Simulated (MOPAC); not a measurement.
MOPAC input (PM3):

```
PM3 FORCE THERMO(298,298) PRECISE LET CHARGE=-1 GEO-OK AUX(PRECISION=9) THREADS=1
CHF2

C    -0.11032853 1   -0.01217933 1    0.59305119 1
F     0.00337985 1    1.06476387 1   -0.23386818 1
F    -0.02805200 1   -1.05235082 1   -0.28318974 1
H     0.86569465 1   -0.03905163 1    1.12455541 1
```

From the last part of the output:

```
     H    4   4.128944   0.601104   0.601114   4.370622

          HEAT OF FORMATION =     -90.834614 KCALS/MOLE

          ZERO POINT ENERGY      11.876 KCAL/MOL

           NORMAL COORDINATE ANALYSIS (Total motion = 1 Angstrom)

   Root No.       1         2         3         4         5         6

                 1 A'      2 A'      1 A"      3 A'      2 A"      4 A'

                 543.4    1047.0    1122.2    1375.6    1432.9    2786.5

           1   -0.1437   -0.0161    0.0069    0.2664    0.3125   -0.0197
           2   -0.1775   -0.0199   -0.0056    0.3290   -0.2530   -0.0243
           3   -0.0196    0.1090    0.0000   -0.0167   -0.0000   -0.0689
           4   -0.1532   -0.0214   -0.0401   -0.2078   -0.1516    0.0000
           5    0.2246    0.0011   -0.0073   -0.0049    0.0024    0.0003
           6    0.0069   -0.0280   -0.0232    0.0011    0.0076   -0.0007
           7    0.2516    0.0055   -0.0012    0.0385   -0.0339    0.0003
           8   -0.1031   -0.0207    0.0408   -0.2043    0.1477    0.0001
           9    0.0069   -0.0280    0.0232    0.0011   -0.0076   -0.0007
          10   -0.1419    0.4912    0.6974    0.0185   -0.2288    0.2296
          11   -0.1752    0.6067   -0.5647    0.0229    0.1852    0.2836
          12   -0.0250   -0.2426    0.0000    0.1578   -0.0000    0.8476

           MASS-WEIGHTED COORDINATE ANALYSIS (NORMAL COORDINATES)

   Root No.       1         2         3         4         5         6

                 1 A'      2 A'      1 A"      3 A'      2 A"      4 A'

                 543.4    1047.0    1122.2    1375.6    1432.9    2786.5

           1   -0.2665   -0.0599    0.0251    0.4721    0.6355   -0.0709
           2   -0.3292   -0.0740   -0.0203    0.5831   -0.5145   -0.0876
           3   -0.0364    0.4047    0.0000   -0.0296   -0.0000   -0.2480
           4   -0.3572   -0.0999   -0.1847   -0.4633   -0.3876    0.0001
           5    0.5238    0.0052   -0.0335   -0.0109    0.0061    0.0012
           6    0.0160   -0.1308   -0.1067    0.0024    0.0194   -0.0032
           7    0.5867    0.0258   -0.0056    0.0857   -0.0866    0.0012
           8   -0.2404   -0.0967    0.1876   -0.4554    0.3779    0.0003
           9    0.0160   -0.1308    0.1067    0.0024   -0.0194   -0.0032
          10   -0.0762    0.5283    0.7397    0.0095   -0.1348    0.2394
          11   -0.0941    0.6525   -0.5989    0.0118    0.1091    0.2957
          12   -0.0134   -0.2609    0.0000    0.0810   -0.0000    0.8837

          DESCRIPTION OF VIBRATIONS

 VIBRATION          1    1A'         ATOM PAIR     ENERGY CONTRIBUTION    RADIAL
 FREQUENCY           543.37         F 2 -- F 3         +37.4% (115.0%)    100.0%
 TRANSITION DIPOLE   0.1456         C 1 -- F 3         +21.2% ( 86.5%)      1.1%
 TRAVEL (Ang.)       0.1378         C 1 -- F 2         +21.2% ( 86.5%)      1.1%
 REDUCED MASS        6.5395         C 1 -- H 4         +20.2% ( 84.4%)     19.7%
 EFFECTIVE MASS     18.6420
 FORCE CONSTANT      1.1376

 VIBRATION          2    2A'         ATOM PAIR     ENERGY CONTRIBUTION    RADIAL
 FREQUENCY          1047.00         C 1 -- H 4         +80.1% ( 95.4%)      5.4%
 TRANSITION DIPOLE   0.6891         C 1 -- F 3          +9.1% ( 32.2%)      0.5%
 TRAVEL (Ang.)       0.2552         C 1 -- F 2          +9.1% ( 32.2%)      0.5%
 REDUCED MASS        0.9888         F 2 -- F 3          +1.7% ( 13.8%)    100.0%
 EFFECTIVE MASS      2.9775
 FORCE CONSTANT      0.6386

 VIBRATION          3    1A"         ATOM PAIR     ENERGY CONTRIBUTION    RADIAL
 FREQUENCY          1122.17         C 1 -- H 4         +89.6% ( 92.4%)      0.0%
 TRANSITION DIPOLE   0.0031         F 2 -- F 3          +4.2% ( 20.0%)      0.0%
 TRAVEL (Ang.)       0.2571         C 1 -- F 2          +3.1% ( 17.2%)     79.2%
 REDUCED MASS        0.9094         C 1 -- F 3          +3.1% ( 17.2%)     79.2%
 EFFECTIVE MASS      2.1987
 FORCE CONSTANT      0.6747

 VIBRATION          4    3A'         ATOM PAIR     ENERGY CONTRIBUTION    RADIAL
 FREQUENCY          1375.65         C 1 -- F 3         +35.5% ( 82.2%)     71.2%
 TRANSITION DIPOLE   1.4376         C 1 -- F 2         +35.5% ( 82.2%)     71.2%
 TRAVEL (Ang.)       0.0938         C 1 -- H 4         +18.2% ( 58.8%)      5.4%
 REDUCED MASS        5.5691         F 2 -- F 3         +10.8% ( 45.3%)    100.0%
 EFFECTIVE MASS     14.8566
 FORCE CONSTANT      6.2094

 VIBRATION          5    2A"         ATOM PAIR     ENERGY CONTRIBUTION    RADIAL
 FREQUENCY          1432.92         C 1 -- F 2         +35.1% ( 84.3%)     79.4%
 TRANSITION DIPOLE   2.4384         C 1 -- F 3         +35.1% ( 84.3%)     79.4%
 TRAVEL (Ang.)       0.0869         C 1 -- H 4         +24.7% ( 70.7%)      0.0%
 REDUCED MASS        6.2326         F 2 -- F 3          +5.1% ( 32.0%)      0.0%
 EFFECTIVE MASS     13.5734
 FORCE CONSTANT      7.5398

 VIBRATION          6    4A'         ATOM PAIR     ENERGY CONTRIBUTION    RADIAL
 FREQUENCY          2786.51         C 1 -- H 4         +98.4% (100.0%)     99.9%
 TRANSITION DIPOLE   1.1268         C 1 -- F 3          +0.8% (  9.1%)      6.9%
 TRAVEL (Ang.)       0.1613         C 1 -- F 2          +0.8% (  9.1%)      6.9%
 REDUCED MASS        0.9300
 EFFECTIVE MASS      1.4248
 FORCE CONSTANT      4.2544

      SYMMETRY NUMBER FOR POINT-GROUP Cs  =  1

          SYSTEM IS A GROUND STATE

 CHF2

          MOLECULE IS NOT LINEAR

          THERE ARE  6 GENUINE VIBRATIONS IN THIS SYSTEM
          THIS THERMODYNAMICS CALCULATION IS LIMITED TO
          MOLECULES WHICH HAVE NO INTERNAL ROTATIONS

                    CALCULATED THERMODYNAMIC PROPERTIES
                                          *
   TEMP. (K)   PARTITION FUNCTION   H.O.F.    ENTHALPY  HEAT CAPACITY ENTROPY
                                   KCAL/MOL   CAL/MOLE    CAL/K/MOL  CAL/K/MOL

 298.00  VIB.     0.1092D+01                   164.2492     1.9522     0.7270
         ROT.     0.1068D+05                   888.2803     2.9808    21.4136
         INT.     0.1166D+05                  1052.5295     4.9330    22.1405
         TRA.     0.3523D+27                  1480.4672     4.9680    37.7096
         TOT.                      -90.835    2532.9967     9.9010    59.8501

   *: NOTE: HEATS OF FORMATION ARE RELATIVE TO THE
            ELEMENTS IN THEIR STANDARD STATE AT 298K
              (=  Standard Enthalpy of Formation).

            Hvib:  Zero-point energy is not included.
                   frequencies of less than zero cm-1 are not included.
            Hrot = (3/2)RT
            Htra = (3/2)RT + pV = (5/2)RT

            Heat capacity is Cp, not Cv

          For more information, see: HTTP://OpenMOPAC.net/Manual/thermochemistry.html

           FORCE CONSTANT IN CARTESIAN COORDINATES (Millidynes/A)

    ATOM   CHEMICAL       X               Y               Z
   NUMBER   SYMBOL  FORCE CONSTANT  FORCE CONSTANT  FORCE CONSTANT

      1       C        9.311311        9.094204        4.669536
      2       F        9.024571        0.926608        0.383294
      3       F        1.474420        8.476758        0.383294
      4       H        0.878366        0.964745        3.652904

 **********************
 *                    *
 * JOB ENDED NORMALLY *
 *                    *
 **********************
```

The dipole moment of an ion depends on the origin.
